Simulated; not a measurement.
Input (RI-MP2/aug-cc-pVTZ):
A basis named .json is the Basis Set Exchange file of that set.

Input:
```yaml
crystal:
  periodic: [false, false, false]
  atoms:
    - {symbol: F, position_ang: [-0.00000000, -0.00000000, -0.09245367]}
    - {symbol: H, position_ang: [0.00000000, 0.00000000, 0.83208299]}
basis:
  gaussian:
    orbitals: aug-cc-pVTZ
    fitting: {mean_field: def2-universal-jkfit, correlation: aug-cc-pVTZ-RIFIT.json}
magnetization: {spin_polarized: true, initial_magnetization: 2}
correlation: {method: mp2, electrons: outside_noble_gas}
```

End of the output:

```
integrals: 0.01 GiB planned
95 factors; integrals over basis functions are off by at most 9.5e-1 eV
152 factors; integrals over basis functions are off by at most 6.6e-1 eV
mean field: 0.07 GiB planned
mean field evaluation 1: about -2713.0810 eV, gradient 1.7e1 eV
mean field evaluation 2: about -2714.1296 eV, gradient 8.1e0 eV
mean field evaluation 4: about -2714.3018 eV, gradient 5.9e-1 eV
mean field evaluation 8: about -2712.0331 eV, gradient 2.1e1 eV
mean field -2714.30692687 eV, -99.7489397391 hartree, gradient 1.4e-6 eV, S^2 2.004360; 2 other end points of the search recorded, 0 dependent functions left out
1 core orbitals not correlated
reference -2714.30692687 eV, -99.7489397391 hartree; 5, 3 occupied and 63, 65 virtual orbitals, 152 factors
second order -5.82730527 eV of doubles, -0.00000000 eV of singles
Total energy: -2720.13423213 eV, -99.9630892577 hartree
```

This state (charge 0, triplet) is run at the relaxed geometry of the species with charge 0 and multiplicity 1, and is a spin state other than that species' own.
